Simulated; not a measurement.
System: F (charge 0, doublet).

Basis-set convergence of Hartree-Fock and MP2 correlation energies (hartree) with the program. Valence correlation only, unless marked. Open shells are spin-unrestricted. Spin-orbit coupling is left out. Non-relativistic.

```json
[
 {"basis": "cc-pVDZ", "functions": "14", "E(HF)": "-99.37524", "E(corr, MP2)": "-0.14060"},
 {"basis": "cc-pVTZ", "functions": "30", "E(HF)": "-99.40552", "E(corr, MP2)": "-0.19983"},
 {"basis": "cc-pVQZ", "functions": "55", "E(HF)": "-99.41377", "E(corr, MP2)": "-0.22144"},
 {"basis": "cc-pV5Z", "functions": "91", "E(HF)": "-99.41605", "E(corr, MP2)": "-0.23068"}
]
```

Extrapolating the two largest sets (X = 4 and 5) as X^-3: E(corr) = (125·(-0.23068) - 64·(-0.22144))/61 = -0.2404 Eh, an estimate of the basis-set limit. The largest set recovers 96.0 % of it, the smallest 58.5 %.
